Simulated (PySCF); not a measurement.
Match each property card to its molecule.

Structures:
1. `ClC(C#CC#CC)(Cl)Cl` (C6H3Cl3)
2. `NN` (N2H4)
3. `C=C(F)C(N)=O` (C3H4FNO)
4. `C=CCN([SiH3])[SiH3]` (C3H11NSi2)
5. `OCCC(F)(F)F` (C3H5F3O)
6. `[H]B(Cl)Cl` (BCl2H)

Card P (geometry PBE0-D3(BJ)/def2-SVP):
- Rotational constants A, B, C: 5.054, 1.461, 1.443 GHz
- Static isotropic polarisability (wB97X-D/def2-SVPD): 45.1 au
- Largest of the computed one-bond spin–spin couplings (means over like bonds) (B3LYP/pcJ-1, spin–dipole term left out for some pairs): 19F–13C -342.9 (×3), 13C–1H +147.8 (×2), 13C–1H +135.2 (×2), 17O–1H -70.9, 13C–13C +61.5, 13C–13C +37.0, 17O–13C +20.6 Hz
- HOMO energy (wB97X-D/def2-SVPD): -10.52 eV
- Isotropic shieldings of nuclei other than C and H, by class (GIAO KT2/pcSseg-2): 285 (1 O), 237 (3 F) ppm
- Lowest triplet excitation (Tamm–Dancoff) (TDA wB97X-D/def2-SVPD): 7.25 eV
- 13C chemical shifts (computed TMS as zero) by class (GIAO KT2/pcSseg-2): 134.7 (1 C), 62.8 (1 C), 43.3 (1 C) ppm

Card Q (geometry PBE0-D3(BJ)/def2-SVP):
* Rotational constants A, B, C: 146.166, 25.001, 24.970 GHz
* Static isotropic polarisability (PBE0/def2-SVPD): 21.6 au
* Strongest line among the 6 lowest singlet transitions (TDDFT PBE0/def2-SVPD): S3 at 7.54 eV (164 nm, f = 0.038)
* Lowest singlet excitation (TDDFT PBE0/def2-SVPD): 6.56 eV (189 nm, f = 0.009)
* Point group: C2

Card R (geometry PBE0-D3(BJ)/def2-SVP):
- Rotational constants A, B, C: 5.511, 3.605, 2.180 GHz
- Static isotropic polarisability (PBE0/def2-SVPD): 50.1 au
- Dipole moment (PBE0/def2-SVPD): 2.41 D
- Point group: Cs
- Vertical ionisation energy (ΔSCF PBE0/def2-SVPD): 10.11 eV
- Lowest singlet excitation (TDDFT PBE0/def2-SVPD): 4.77 eV (260 nm, f = 0.000)

Card S (geometry PBE0-D3(BJ)/def2-SVP):
- Rotational constants A, B, C: 46.614, 3.169, 2.967 GHz
- Static isotropic polarisability (wB97X-D/def2-SVPD): 41.9 au
- Lowest triplet excitation (Tamm–Dancoff) (TDA wB97X-D/def2-SVPD): 5.54 eV
- HOMO energy (wB97X-D/def2-SVPD): -11.26 eV
- Strongest line among the 10 lowest singlet transitions (TDDFT wB97X-D/def2-SVPD): S3 at 7.12 eV (174 nm, f = 0.160)
- Dipole moment (wB97X-D/def2-SVPD): 0.58 D

Card T (geometry PBE0-D3(BJ)/def2-SVP):
* Rotational constants A, B, C: 2.954, 1.522, 1.101 GHz
* Static isotropic polarisability (wB97X-D/def2-SVPD): 99.0 au
* Vertical ionisation energy (ΔSCF wB97X-D/def2-SVPD): 8.85 eV
* Isotropic shieldings of nuclei other than C and H, by class (GIAO PBE0/pcSseg-1): 255 (1 N), 395 (2 Si) ppm
* Strongest line among the 10 lowest singlet transitions (TDDFT wB97X-D/def2-SVPD): S5 at 7.41 eV (167 nm, f = 0.273)

Card U (geometry PBE0-D3(BJ)/def2-SVP):
- Rotational constants A, B, C: 1.689, 0.391, 0.390 GHz
- Static isotropic polarisability (PBE0/def2-SVPD): 132.3 au
- Strongest line among the 10 lowest singlet transitions (TDDFT PBE0/def2-SVPD): S8 at 6.06 eV (205 nm, f = 1.200)
- HOMO energy (PBE0/def2-SVPD): -7.60 eV
- Vertical ionisation energy (ΔSCF PBE0/def2-SVPD): 9.34 eV
- 13C chemical shifts (computed TMS as zero) by class (GIAO B97-2/pcSseg-1): 100.2 (1 C), 93.5 (1 C), 83.7 (1 C), 67.7 (1 C), 66.4 (1 C), 6.5 (1 C) ppm

Each SMILES stands for a single optimised conformer of the isolated species, non-relativistic unless stated. Electronic properties by PySCF. NMR classes are plain means over equivalent atoms (diastereotopic ones count apart unless rotation or inversion swaps them), as if these changed places fast.

Which card belongs to which structure?

P = 5, Q = 2, R = 3, S = 6, T = 4, U = 1. What ties each card to its structure:
- 1 (card U), C6H3Cl3, monoisotopic mass 179.9 u, 9 heavy atoms: 6 C in 6 classes; the least shielded carbon (100.2 ppm) is a CCl3 carbon; a nearly prolate symmetric top with C = 0.390 GHz, the lowest such constant on the cards; polarisability 132.3 au for 90 electrons. NMR values of atoms bound to several Cl lack the spin–orbit term that these neighbours bring.
- 2 (card Q), N2H4, monoisotopic mass 32.0 u, 2 heavy atoms: point group C2; an asymmetric top with C = 24.970 GHz, the highest such constant on the cards; polarisability 21.6 au for 18 electrons.
- 3 (card R), C3H4FNO, monoisotopic mass 89.0 u, 6 heavy atoms: point group Cs; an asymmetric top with C = 2.180 GHz; polarisability 50.1 au for 46 electrons; dipole 2.41 D.
- 4 (card T), C3H11NSi2, monoisotopic mass 117.0 u, 6 heavy atoms: an asymmetric top with C = 1.101 GHz; polarisability 99.0 au for 64 electrons.
- 5 (card P), C3H5F3O, monoisotopic mass 114.0 u, 7 heavy atoms: 3 C in 3 classes; the least shielded carbon (134.7 ppm) is a CF3 carbon; a nearly prolate symmetric top with C = 1.443 GHz; polarisability 45.1 au for 58 electrons.
- 6 (card S), BCl2H, monoisotopic mass 82.0 u, 3 heavy atoms: an asymmetric top with C = 2.967 GHz; polarisability 41.9 au for 40 electrons; dipole 0.58 D.

Wall time of the runs: PBE0/pcSseg-1 NMR shielding (17 atoms), 22 s; B97-2/pcSseg-1 NMR shielding (12 atoms), 25 s; PBE0-D3(BJ)/def2-SVP geometry optimisation (6 runs, 4 to 17 atoms), 3.7 to 95 s each; B3LYP/pcJ-1 indirect spin-spin coupling (12 atoms), 42 s; KT2/pcSseg-2 NMR shielding (12 atoms), 53 s; TDDFT wB97X-D/def2-SVPD (3 runs, 4 to 17 atoms), 3.1 s to 2.8 min each; TDDFT PBE0/def2-SVPD (3 runs, 6 to 12 atoms), 2.7 s to 2.7 min each. They ran on one thread of Intel Xeon Platinum 8488C (where recorded). The times give a sense of scale, and aren't a controlled comparison. Some hosts were shared with other jobs, which can slow a run.
